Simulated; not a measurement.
Telling isomers of CH6BN apart by their spectra

These gas-phase data were calculated for one isomer of CH6BN at B3LYP-D3(BJ)/6-311G** (harmonic, unscaled wavenumbers; equilibrium rotational constants with average atomic masses):

* rotational constants: 19.87, 17.77, 11.64 GHz
* all wavenumbers above 1500 cm⁻¹: 3653, 3549, 3186, 3111, 2610, 2537, 1623

Candidates:

(1) `[BH2-]1C[NH2+]1`, a singlet
(2) `BNC`, a singlet
(3) `CBN`, a singlet

**Question.** Which structure fits?

**Answer.** Candidate (1). 2 modes lie between 3250 and 3800 cm⁻¹, one for each N–H bond, while (2) has 1. 2 modes lie between 2350 and 2900 cm⁻¹, one for each B–H bond, while (3) has 1.

The same quantities for all candidates:

```tsv
	rotational constants (GHz)	wavenumbers above 1500 cm⁻¹	E above the lowest, B3LYP-D3(BJ)/6-311G** (kcal/mol)
(1)	19.87, 17.77, 11.64	3653, 3549, 3186, 3111, 2610, 2537, 1623	44.3
(2)	45.81, 9.434, 8.227	3587, 3122, 3058, 3013, 2639, 2563, 1557	16.8
(3)	43.39, 8.308, 7.282	3680, 3583, 3071, 3058, 3006, 2568, 1648	0.0
```

Harmonic stretches to hydrogen usually lie a few per cent above observed fundamentals. Each candidate is one conformer. Programs: an electronic-structure code.

Time and hardware: 6 timed runs behind this (inputs of 9 atoms) took 9.6 to 74 s of wall time each (median 53 s), on one thread of Arm Neoverse V1. Launch command: `dft run input.yaml --threads 1 --pin off --max-ram 2610MiB --events-out events.jsonl --progress --plain --runs-dir runs`. The hosts were shared with other jobs. The program was a development build.
